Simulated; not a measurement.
Reaction: CH4S (methanethiol, SMILES CS) → CH4S+ (parent SMILES CS, doublet) + e-
Each species at its own B3LYP-D3(BJ)/def2-TZVP minimum.

Quantity: adiabatic ionisation energy (0 K, harmonic B3LYP-D3(BJ) zero-point energies), in eV. Open shells are spin-unrestricted; no spin-orbit coupling. CBS(X,Y): correlation extrapolated as X^-3, Hartree-Fock from the larger set (Q,5: extrapolated as (X+1)exp(-9√X)). A bracket is a step between two methods taken in the basis named. Functionals run without relativity, which enters their misses. Double hybrids freeze cores in their MP2 part. '+ core + X2C': CCSD(T) terms for core correlation (cc-pwCVTZ, 1s frozen past Ne) and scalar relativity (cc-pVTZ-DK).

Measured: 9.44 eV (CCCBDB table in ASE).

Question: What does PBE/def2-TZVPD give here, and how do the other levels compare?

Answer: PBE gives 9.20 eV, 0.24 eV below it. Errors of the others: r2SCAN/def2-TZVPD -0.25; B3LYP/def2-TZVPD -0.12; B2PLYP/def2-TZVPD -0.17; CCSD(T)/CBS(cc-pV(Q+d)Z,cc-pV(5+d)Z) + core + X2C 0.02; CCSD(T)/CBS(cc-pV(Q+d)Z,cc-pV(5+d)Z) + [CCSDT(Q) - CCSD(T)]/cc-pV(D+d)Z + core + X2C 0.01 eV. Nearer than PBE: B3LYP/def2-TZVPD, B2PLYP/def2-TZVPD, CCSD(T)/CBS(cc-pV(Q+d)Z,cc-pV(5+d)Z) + core + X2C, CCSD(T)/CBS(cc-pV(Q+d)Z,cc-pV(5+d)Z) + [CCSDT(Q) - CCSD(T)]/cc-pV(D+d)Z + core + X2C.
